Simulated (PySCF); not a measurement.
C₃H₃N.
Structure used (GFN2-xTB), in Å, numbered top down from 1:
```
atom  x, y, z in Å
C1     2.4528   -0.2960    0.1170
N2     1.3396    0.0540    0.0838
C3     0.0512    0.4739    0.0495
C4    -0.9696   -0.3576   -0.1025
H5    -0.0687    1.5448    0.1582
H6    -1.9815    0.0045   -0.1235
H7    -0.8205   -1.4187   -0.2097
```

The computed photoelectron lines, unassigned: C 1s: 291.10 (area 1), 292.08 (area 1), 292.93 (area 1) eV; N 1s: 406.75 eV.

The calculation used delta-SCF UKS SCAN, pcX-2 on the ionised atom, pcseg-1 elsewhere, spin-free X2C in PySCF 2.14.0. Geometry: GFN2-xTB; no solvent, vibrations or thermal averaging.

Question: Assign the C 1s lines to atoms.

Answer: 291.10 eV: C4 (terminal =CH2 carbon); 292.08 eV: C1 (isocyanide carbon); 292.93 eV: C3 (vinylic carbon bearing nitrogen). Lowest listed C 1s: C4, bonded to C (double bond) and 2 H. Highest, 1.83 eV above it: C3, bonded to N, C (double bond) and H. Summing the Pauling electronegativity differences to the bonded atoms, each weighted by its formal bond order, gives -0.70 for the lowest site and +0.14 for the highest; the largest sum, +1.47, belongs to C1, 0.85 eV below the top.

Bonded neighbours of each site: C1: N (triple bond); N2: C (triple bond) and C; C3: N, C (double bond) and H; C4: C (double bond) and 2 H.

Question: Express the binding energy of C 1s of C4 in atomic units and per mole.

Answer: 291.10 eV = 10.6977 Eh = 28087 kJ/mol.

The unrestricted hole states depart most from a pure doublet (⟨S²⟩ = 0.75; over 0.85 named) for C 1s of C1 (0.91), which makes this value less certain.

Run time: the PySCF run behind this (7 atoms in its input) needed 10 s of wall time on one thread (processor not recorded).
